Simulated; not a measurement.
Geometry (Å), basis def2-TZVPD:
```xyz
7

C     -0.01184     0.99144     0.16305
C      1.48021     0.71088     0.05519
Cl    -0.83320    -0.80068    -0.03692
H     -0.32290     1.38674    -0.81938
H      1.98477     1.68890     0.00569
H      1.86225     0.20273     0.94921
H      1.83008     0.11921    -0.81736
```

Output of a run of the program:

```
WARN dft: RAYON_NUM_THREADS=4 ignored (pool sized by the plan → 4); use --threads N
Functional definition: PBE-QIDH
integrals: 0.17 GiB planned
1042 factors; integrals over basis functions are off by at most 8.1e-4 eV
mean field: 0.70 GiB planned
mean field evaluation 1: about -14645.6827 eV, gradient 2.0e1 eV
mean field evaluation 2: about -14645.7160 eV, gradient 2.0e1 eV
mean field evaluation 4: about -14646.7937 eV, gradient 2.8e0 eV
mean field evaluation 8: about -14646.8222 eV, gradient 9.8e-2 eV
mean field evaluation 16: about -14646.8223 eV, gradient 1.4e-4 eV
mean field -14646.82233512 eV, -538.2607928428 hartree, gradient 5.6e-6 eV, S^2 0.000000; 0 other end points of the search recorded, 0 dependent functions left out
7 core orbitals not correlated
reference -14646.82235072 eV, -538.2607934163 hartree; 10, 10 occupied and 139, 139 virtual orbitals, 1042 factors
second order -16.76497746 eV of doubles, -0.00000000 eV of singles
Total energy: -14652.41067654 eV, -538.4661606023 hartree
```

Q: Write an input that produces this run.

A: One answer among several that fit: 
Input:
```yaml
crystal:
  periodic: [false, false, false]
  atoms:
    - {symbol: C, position_ang: [-0.01183665, 0.99144419, 0.16305088]}
    - {symbol: C, position_ang: [1.48020722, 0.71088388, 0.05518583]}
    - {symbol: Cl, position_ang: [-0.83320109, -0.80067899, -0.03691672]}
    - {symbol: H, position_ang: [-0.32290259, 1.38674071, -0.81937582]}
    - {symbol: H, position_ang: [1.98476567, 1.68889719, 0.00569105]}
    - {symbol: H, position_ang: [1.86225212, 0.20273138, 0.94920951]}
    - {symbol: H, position_ang: [1.83008002, 0.11920500, -0.81736090]}
basis:
  gaussian:
    orbitals: def2-TZVPD
hamiltonian:
  xc: {name: PBE-QIDH}
total_charge: -1
magnetization: {spin_polarized: false}
correlation: {electrons: outside_noble_gas}
```
